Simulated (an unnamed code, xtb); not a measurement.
Two isomers of H6NSi2−

Structure I is `[SiH2-]N[SiH3]`, a singlet and structure II is `[NH-][SiH2][SiH3]`, a singlet. Both are isolated ions in the gas phase, relaxed with PBE0-D3(BJ)/def2-SVPD; the shapes shown needn't be the lowest conformers.

I (Å):

```xyz
9

N     1.4250    0.3523   -0.1548
Si    0.8762   -0.8094    1.1812
Si    2.9665    1.0769   -0.0549
H    -0.5456   -0.2395    1.4303
H     0.3492   -1.9688    0.2944
H     0.8420    0.5736   -0.9540
H     3.1792    1.9769   -1.2552
H     4.1345    0.1245   -0.0573
H     3.1946    1.9542    1.1490
```

II (Å):

```xyz
9

N     0.3749   -0.5132    1.6641
Si    0.7407    0.2888    0.2497
Si    3.0563    0.7477   -0.2177
H     0.7696   -1.4488    1.7511
H     0.3397   -0.2569   -1.1323
H     0.1422    1.6806    0.2212
H     3.3686    1.4989   -1.4991
H     3.8982   -0.5034   -0.3383
H     3.7676    1.5500    0.8468
```

Energies in hartree; the thermal terms are from PBE0-D3(BJ)/def2-SVPD harmonic frequencies (ideal gas, rigid rotor, one conformer each, 298.15 K, 1 atm) and include the zero-point energy:

|  | I | II |
| --- | --- | --- |
| E, CCSD(T)/def2-SVPD | −636.071588 | −636.052490 |
| E, MP2/def2-SVPD | −636.004604 | −635.987542 |
| E, MP2/def2-TZVPPD | −636.350968 | −636.334823 |
| zero-point energy | 0.054251 | 0.052860 |
| H(298 K) − E | 0.061357 | 0.060114 |
| G(298 K) − E | 0.024812 | 0.023751 |

Question: Correct the CCSD(T) difference for the basis set by the MP2 change, then work out ΔE, ΔE₀, ΔH and ΔG for I → II in kJ/mol (1 Eh = 2625.50 kJ/mol) and the equilibrium ratio [II]/[I].

Answer: 1. Differences II − I: CCSD(T) +0.019098, MP2 in the small set +0.017062, MP2 in the large set +0.016145 Eh.
2. ΔE = +0.019098 + (+0.016145 − (+0.017062)) = +0.018181 Eh = +47.73 kJ/mol.
3. ΔE₀ = ΔE + ΔZPE = +0.018181 + (−0.001391) Eh = +44.08 kJ/mol.
4. ΔH = ΔE + (−0.001243) Eh = +44.47 kJ/mol.
5. ΔG = ΔE + (−0.001061) Eh = +44.95 kJ/mol, so ΔS = (ΔH − ΔG)/T = −1.6 J/(mol K).
6. kT = 0.9442 mEh, so K = [II]/[I] = exp(−ΔG/kT) = exp(−18.13) ≈ 1.3 × 10^−8.

Structure I is favoured at this temperature. An error of 4 kJ/mol in ΔG would change K by a factor of 5. Mirror images and further conformers aren't counted.

As drawn, II has 1 Si–Si in place of 1 N–Si.

Other levels gave ΔE = +40.2 (PBE0-D3(BJ)/def2-SVPD); +65.8 (HF/def2-SVPD); +44.8 (MP2/def2-SVPD); +50.1 (CCSD(T)/def2-SVPD) kJ/mol. The correlated steps freeze 11 core orbitals. Programs: unnamed code.

The unnamed code was a development build.
